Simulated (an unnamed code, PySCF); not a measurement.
System: C3H8S, charge 0, multiplicity 1. SMILES: CCCS
Geometry from a B3LYP-D3(BJ)/def2-TZVP (unnamed code) optimisation:
```xyz
12

C     -2.4057     0.1959    -0.1095
C     -0.9818     0.3628     0.4177
C      0.0462    -0.3022    -0.4884
S      1.7678    -0.2020     0.1171
H     -2.6783    -0.8597    -0.1806
H     -3.1274     0.6822     0.5488
H     -2.5142     0.6342    -1.1043
H     -0.7434     1.4264     0.5089
H     -0.8972    -0.0589     1.4217
H     -0.0003     0.1052    -1.4992
H     -0.1489    -1.3738    -0.5657
H      1.8724     1.1370     0.0777
```


Wanted: enthalpy of formation at 298 K (from the atomisation energy, B3LYP-D3(BJ)/def2-TZVP harmonic zero-point and thermal terms from PySCF, and the atoms' enthalpies of formation in the G2/97 table; no spin-orbit terms, and no core term in the frozen-core levels), in kcal/mol. Cores are frozen in the correlated levels unless marked. UHF or UKS for open shells. Spin-orbit coupling is left out. Non-relativistic. The coupled-cluster limit lacks core correlation, which all-electron functionals hold. CBS marks a two-point X^-3 extrapolation of the correlation energy; Hartree-Fock from the larger set. The bracket is a focal-point correction in the basis named.

Measured: -16.2 kcal/mol (CRC Handbook, as tabulated in the package chemicals); it holds spin-orbit and relativistic effects, and any other conformers, which these rows lack, and core correlation, which the frozen-core levels lack. This is an older compilation, not checked against later work.

```tsv
level	program	enthalpy of formation at 298 K (kcal/mol)	error against measurement
HF/STO-3G	unnamed code	45.7	61.9
HF/cc-pV(T+d)Z	unnamed code	249.1	265.3
BLYP-D4/def2-TZVPD	unnamed code + dftd4	-8.3	7.9
PBE0/def2-TZVPD	unnamed code	-16.8	-0.6
BHLYP/def2-TZVPD	unnamed code	13.1	29.3
CAM-B3LYP-D4/def2-TZVPD	unnamed code + dftd4	-18.2	-2.0
LC-wPBE-D4/def2-TZVPD	unnamed code + dftd4	-15.8	0.4
wB97M-V/def2-TZVPD	unnamed code	-18.5	-2.3
MP2/cc-pV(T+d)Z	unnamed code	1.0	17.2
SCS-MP2/aug-cc-pV(T+d)Z	unnamed code	-4.4	11.8
CCSD/STO-3G	unnamed code	-69.2	-53.0
CCSD/cc-pV(D+d)Z	unnamed code	64.9	81.1
CCSD(T)/STO-3G	unnamed code	-70.0	-53.8
CCSD(T)/cc-pwCVTZ	unnamed code	6.9	23.1
RI-MP2/CBS(aug-cc-pV(T+d)Z,aug-cc-pV(Q+d)Z)+[CCSD(T)-MP2]/aug-cc-pV(T+d)Z	unnamed code	-17.0	-0.8
```
